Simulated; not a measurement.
Zn3P2 (P4₂/nmc, No. 137) was calculated with PBE-D3(BJ) (plane waves, PAW).

Settings: plane-wave cutoff 500 eV, scalar-relativistic PAW data made under PBE.

Computed at the level's own relaxed cell.

Problem. Give the computed equilibrium volume per atom, lattice parameter a and lattice parameter c.

Solution. 
equilibrium volume per atom: 17.97 Å³/atom
lattice parameter a: 7.989 Å
lattice parameter c: 11.265 Å

Note: the relaxation could not lower the start's symmetry, so the cell can be a saddle point above a distorted one.

The computed numbers hold no vibrational or temperature effects.

The program is a code for electronic structure.
